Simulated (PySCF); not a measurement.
Isomers of C3H7N and their computed core-level spectra.

Theory: delta-SCF UKS SCAN, pcX-2 on the ionised atom, pcseg-1 elsewhere, spin-free X2C in PySCF. Geometries: PBE0-D3(BJ)/def2-SVP; isolated species, one conformer each.

Line lists (1s up to Mg, 2p3/2 beyond; areas count atoms within a level, one atom standing for each set equivalent by bonding):
1. C 1s: 290.98 (area 1), 291.29 (area 1), 291.44 (area 1) eV; N 1s: 404.88 eV
2. C 1s: 291.07 (area 1), 291.33 (area 1), 291.61 (area 1) eV; N 1s: 404.42 eV
3. C 1s: 290.84 (area 1), 291.12 (area 1), 292.03 (area 1) eV; N 1s: 404.18 eV

Structures:
A. `C(/C)=N/C`
B. `C[C@@H]1CN1`
C. `CC(C)=N`

**Question.** Which list belongs to which compound?

**Answer.** 
- 1 = B: another candidate has the same counts of sites, so positions decide. C 1s: 290.98 methyl carbon, 291.29 sp3 carbon bound to nitrogen, 291.44 sp3 carbon bound to nitrogen; N 1s: 404.88 secondary amine nitrogen.
- 2 = A: another candidate has the same counts of sites, so positions decide. C 1s: 291.07 methyl carbon, 291.33 N-methyl carbon, 291.61 imine carbon; N 1s: 404.42 imine nitrogen.
- 3 = C: another candidate has the same counts of sites, so positions decide. C 1s: 290.84 methyl carbon, 291.12 methyl carbon, 292.03 imine carbon; N 1s: 404.18 imine nitrogen.

1 of these hole states is spin-contaminated (⟨S²⟩ 0.88, against 0.75; counted from 0.85) and less certain.

Time and hardware: 3 timed runs behind this (inputs of 11 atoms) needed 19 to 43 s of wall time each, on one thread of Arm Neoverse N1 or Arm Neoverse V1 (where recorded). Some hosts were shared with other jobs, which can slow a run.
